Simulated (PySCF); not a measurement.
Which proton of isopropylamine is most acidic?

Molecule: isopropylamine, `CC(C)N` (C3H9N). Non-hydrogen atoms are numbered in `[CH3:1][CH:2]([CH3:3])[NH2:4]`.

Computed at ωB97X-D3(BJ)/ma-def2-TZVP // PBE0-D3(BJ)/ma-def2-SVP with PySCF (density fitting, grid level 2). Thermal corrections: PBE0-D3(BJ)/ma-def2-SVP frequencies, unscaled, ideal gas at 298.15 K and 1 bar, quasi-RRHO entropy.

| site | product | ΔH(acid) / kJ/mol | ΔG(acid) / kJ/mol | gas share | above best in toluene / kJ/mol | above best in ethanol / kJ/mol |
| --- | --- | --- | --- | --- | --- | --- |
| N4 (amine nitrogen) | `CC(C)[NH-]` | 1675 | 1644 | > 99.9 % | 0.0 | 0.0 |
| C1 (methyl carbon) | `[CH2-]C(C)N` | 1734 | 1702 | < 0.1 % | 65.3 | 70.7 |
| C2 (methine carbon) | `C[C-](C)N` | 1754 | 1721 | < 0.1 % | 90.8 | 100.7 |

ΔH and ΔG refer to AH → A⁻ + H⁺ in the gas phase. Shares are Boltzmann weights among the listed products; an error of 10 kJ/mol changes a ratio about 56-fold. Sites whose products fell apart, merged with another or lost in a GFN2-xTB screen aren't listed. Values in solvent are IEF-PCM free energies relative to the most favourable product.

Of the listed sites N4 (amine nitrogen) is favoured in the gas phase, 58 kJ/mol ahead of C1 in free energy.

In toluene the product from N4 is solvated 148 kJ/mol more strongly than the parent (electrostatics only).

In ethanol the product from N4 is solvated 260 kJ/mol more strongly than the parent (electrostatics only).

Vertical detachment energies of the anions: `CC(C)[NH-]` 0.71 eV, `C[C-](C)N` -0.17 eV, `[CH2-]C(C)N` 0.49 eV.

Measured values (NIST Chemistry WebBook, evaluated or the median of agreeing entries): deprotonation enthalpy (ΔH) 1662 kJ/mol (computed 1675, difference 13); gas-phase acidity (ΔG) 1631 kJ/mol (computed 1644, difference 13). These are compared with the most favourable site that keeps the skeleton.

Caveats: `C[C-](C)N` holds its electron weakly or not at all, so its value hangs on the basis.

Hardware: 1 thread of Intel Xeon Platinum 8488C, shared with other jobs. Command: `OMP_NUM_THREADS=1 python redox_run.py task.json out`. Structures, frequencies and single points: 14 min.
